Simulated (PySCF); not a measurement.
# AlHF (SMILES [F][AlH]): UCCSD(T)/def2-SVP

What is the vertical doublet–quartet gap of AlHF at UCCSD(T)/def2-SVP? The job is set up through a Python script.

The calculation is run with PySCF 2.14.0.

## Step 1: Starting point

AlHF has 3 atoms, charge 0, and is taken as a doublet. As SMILES, `[F][AlH]`. The coordinates come from a PBE0-D4/def2-TZVP relaxation.

Bond lengths: F1–Al2 1.656 Å, Al2–H3 1.607 Å. Angles: F1–Al2–H3 115.5°.

## Step 2: The energy at UCCSD(T)/def2-SVP

job.py

```python
from pyscf import gto, scf, cc

molecule = gto.Mole()
molecule.atom = '''
F        0.907100       0.893200       0.585600
Al      -0.432500       0.318000      -0.199500
H       -0.485400      -1.276100      -0.399300
'''
molecule.charge = 0
molecule.max_memory = 1860
molecule.basis = 'def2-svp'
molecule.verbose = 3
molecule.spin = 1
molecule.build()

hf = scf.UHF(molecule)
hf.conv_tol = 1e-10
hf.kernel()
if not hf.converged:
    hf = hf.newton().run(hf.mo_coeff, hf.mo_occ)

mycc = cc.CCSD(hf, frozen=6)
mycc.kernel()
e_t = mycc.ccsd_t()
e_final = mycc.e_tot + e_t
print('E = %.10f Eh' % e_final)
```

Command:

```
$ OMP_NUM_THREADS=1 python job.py
```

What it wrote:

```text
converged SCF energy = -341.809090820053  <S^2> = 0.75660394  2S+1 = 2.0065931
E(UCCSD) = -342.0558199821726  E_corr = -0.2467291621191119
UCCSD(T) correction = -0.00354026238560363
E = -342.0593602446 Eh
```

It took 1.9 s on 1 thread of Arm Neoverse V1, shared host; peak memory 0.14 GiB.

## Step 3: The quartet, same level

calc.py

```python
from pyscf import gto, cc

molecule = gto.M(
    atom='''
F    0.907100   0.893200   0.585600
Al  -0.432500   0.318000  -0.199500
H   -0.485400  -1.276100  -0.399300
''',
    max_memory=1860,
    charge=0,
    verbose=3,
    basis='def2-svp',
    spin=3,
)

mf = molecule.UHF()
mf.conv_tol = 1e-10
mf.kernel()
if not mf.converged:
    mf = mf.newton().run(mf.mo_coeff, mf.mo_occ)

mycc = cc.CCSD(mf, frozen=6)
mycc.kernel()
e_t = mycc.ccsd_t()
energy = mycc.e_tot + e_t
print(f'total energy: {energy:.8f} hartree')
```

Command:

```
$ OMP_NUM_THREADS=1 python calc.py
```

What it wrote:

```text
WARN: HOMO 0.0223152125852621 >= LUMO -0.463604678662448

converged SCF energy = -341.615187357837  <S^2> = 3.7508198  2S+1 = 4.0004099
E(UCCSD) = -341.8344035725391  E_corr = -0.2192162147024007
UCCSD(T) correction = -0.00348577913582214
total energy: -341.83788935 hartree
```

It took 2.2 s on 1 thread of Arm Neoverse V1, shared host; peak memory 0.15 GiB.

## Step 4: Outcome

At UCCSD(T)/def2-SVP, 6 core orbitals frozen:

```
                                                           quantity          value
                                              doublet: total energy  -342.05936 Eh
                      doublet: dipole moment (Hartree–Fock density)         1.97 D
doublet: HOMO energy (Hartree–Fock orbitals) (highest over α and β)       -8.78 eV
 doublet: LUMO energy (Hartree–Fock orbitals) (lowest over α and β)        0.71 eV
               doublet: correlation energy (6 core orbitals frozen)     -250.3 mEh
                                            doublet: (T) correction      -3.54 mEh
                         doublet: ⟨S²⟩ of the reference determinant          0.757
                                             doublet: T1 diagnostic          0.017
                                              quartet: total energy  -341.83789 Eh
                      quartet: dipole moment (Hartree–Fock density)         3.88 D
quartet: HOMO energy (Hartree–Fock orbitals) (highest over α and β)       -6.51 eV
 quartet: LUMO energy (Hartree–Fock orbitals) (lowest over α and β)       -3.23 eV
               quartet: correlation energy (6 core orbitals frozen)     -222.7 mEh
                                            quartet: (T) correction      -3.49 mEh
                         quartet: ⟨S²⟩ of the reference determinant          3.751
                                             quartet: T1 diagnostic          0.023
                   vertical energy of the quartet above the doublet       6.027 eV
```

In words: At this shape the quartet lies 6.03 eV (139 kcal/mol) above the doublet. The triples (doublet) make up 1.4 % of the correlation energy. The triples (quartet) make up 1.6 % of the correlation energy.
